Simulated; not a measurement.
Input (B97M-V/def2-TZVPD):

Input:
```yaml
crystal:
  periodic: [false, false, false]
  atoms:
    - {symbol: C, position_ang: [-0.71022460, 0.07832482, 0.06152043]}
    - {symbol: C, position_ang: [0.71022460, -0.07832482, -0.06152043]}
    - {symbol: H, position_ang: [-1.28075570, -0.41847643, -0.79118062]}
    - {symbol: H, position_ang: [-1.08454656, 1.05197896, -0.39815009]}
    - {symbol: H, position_ang: [-1.16860170, -0.11789931, 1.02449045]}
    - {symbol: H, position_ang: [1.08454656, -1.05197896, 0.39815009]}
    - {symbol: H, position_ang: [1.28075570, 0.41847643, 0.79118062]}
    - {symbol: H, position_ang: [1.16860170, 0.11789931, -1.02449045]}
basis:
  gaussian:
    orbitals: def2-TZVPD
hamiltonian:
  xc: {name: B97M-V}
total_charge: 1
magnetization: {spin_polarized: true, initial_magnetization: 1}
output: {forces: true}
```

End of the output:

```
integrals: 0.03 GiB planned
654 factors; their error is unknown
mean field: 0.54 GiB planned
mean field evaluation 1: about -2149.4751 eV, gradient 5.1e1 eV
mean field evaluation 2: about -2132.4965 eV, gradient 6.8e1 eV
mean field evaluation 4: about -2161.4655 eV, gradient 1.7e0 eV
mean field evaluation 8: about -2161.4491 eV, gradient 4.1e-2 eV
mean field evaluation 16: about -2161.4491 eV, gradient 8.6e-5 eV
mean field -2161.44907471 eV, -79.4317884127 hartree, gradient 4.7e-5 eV, S^2 0.751967; 0 other end points of the search recorded, 0 dependent functions left out
the calculation of the forces begins
reference -2161.44912026 eV, -79.4317900866 hartree; 9, 8 occupied and 119, 120 virtual orbitals, 654 factors
Total energy: -2161.44912026 eV, -79.4317900866 hartree
Atom 0 at    -0.710225     0.078325     0.061520 Å, force     0.005497    -0.007875     0.026717 eV/Å
Atom 1 at     0.710225    -0.078325    -0.061520 Å, force    -0.005497     0.007875    -0.026717 eV/Å
Atom 2 at    -1.280756    -0.418476    -0.791181 Å, force     0.067041     0.109736     0.112464 eV/Å
Atom 3 at    -1.084547     1.051979    -0.398150 Å, force     0.030599    -0.163373     0.039466 eV/Å
Atom 4 at    -1.168602    -0.117899     1.024490 Å, force     0.069858     0.039282    -0.181840 eV/Å
Atom 5 at     1.084547    -1.051979     0.398150 Å, force    -0.030599     0.163373    -0.039466 eV/Å
Atom 6 at     1.280756     0.418476     0.791181 Å, force    -0.067041    -0.109736    -0.112464 eV/Å
Atom 7 at     1.168602     0.117899    -1.024490 Å, force    -0.069858    -0.039282     0.181840 eV/Å
Dipole moment:     0.000000    -0.000000    -0.000000 e Å
```
